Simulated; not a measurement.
`CC1=C(N)C1`, one more setting.

```yaml
crystal:
  periodic: [false, false, false]
  atoms:
    - {symbol: C, position_ang: [-1.859806, -0.064646, -0.159455]}
    - {symbol: C, position_ang: [-0.394481, -0.162133, -0.119862]}
    - {symbol: C, position_ang: [0.782606, 0.247511, 0.229494]}
    - {symbol: N, position_ang: [1.626475, 1.088924, 0.885175]}
    - {symbol: C, position_ang: [0.770254, -1.050464, -0.481595]}
    - {symbol: H, position_ang: [-2.325489, -0.907730, 0.362123]}
    - {symbol: H, position_ang: [-2.232116, -0.082348, -1.188828]}
    - {symbol: H, position_ang: [-2.209049, 0.857104, 0.311050]}
    - {symbol: H, position_ang: [2.577762, 1.087443, 0.555935]}
    - {symbol: H, position_ang: [1.271596, 2.011441, 1.080804]}
    - {symbol: H, position_ang: [1.120834, -1.104025, -1.518169]}
    - {symbol: H, position_ang: [0.948414, -1.976275, 0.077428]}
basis:
  gaussian: {orbitals: def2-SVPD}
total_charge: -1
magnetization: {spin_polarized: true, initial_magnetization: 1}
hamiltonian: {xc: {name: wB97M-V}}
scf: {lower_state_search: full}
```

```sh
$ dft run in.yaml --threads 4 --pin off --events-out ev --progress --plain --max-ram 10444MiB
```

Output, abridged:

```
Functional definition: wB97M-V
1299 factors; their error is unknown
515 factors; integrals over basis functions are off by at most 2.5e-6 eV
mean field evaluation 1: about -5739.3314 eV, gradient 1.8e1 eV
mean field evaluation 2: about -5740.4250 eV, gradient 1.3e1 eV
mean field evaluation 4: about -5741.1752 eV, gradient 1.4e0 eV
mean field evaluation 8: about -5741.2058 eV, gradient 2.4e-1 eV
mean field evaluation 16: about -5741.2463 eV, gradient 2.7e-1 eV
mean field evaluation 32: about -5740.4763 eV, gradient 4.0e0 eV
mean field evaluation 64: about -5741.2473 eV, gradient 6.0e-2 eV
mean field evaluation 96: about -5741.2349 eV, gradient 3.1e-1 eV
mean field evaluation 160: about -5741.1887 eV, gradient 4.5e-3 eV
mean field evaluation 192: about -5741.1887 eV, gradient 5.0e-3 eV
mean field evaluation 224: about -5741.1887 eV, gradient 5.2e-3 eV
mean field evaluation 256: about -5741.1887 eV, gradient 2.4e-3 eV
mean field evaluation 288: about -5741.1887 eV, gradient 1.4e-3 eV
a density is far from that of the atoms, so the factors are made again for it
1580 factors; integrals over basis functions are off by at most 9.7e-4 eV
515 factors; integrals over basis functions are off by at most 2.5e-6 eV
mean field -5741.18872421 eV, -210.9847940971 hartree, gradient 2.0e-5 eV, S^2 0.750450; 0 other end points of the search recorded, 0 dependent functions left out
reference -5741.18877258 eV, -210.9847958748 hartree; 20, 19 occupied and 136, 137 virtual orbitals, 1580 factors
Total energy: -5741.18877258 eV, -210.9847958748 hartree
```

It took 110 s on 4 threads of an Arm Neoverse V1 on a shared host, with 0.84 GiB of host memory at the peak.
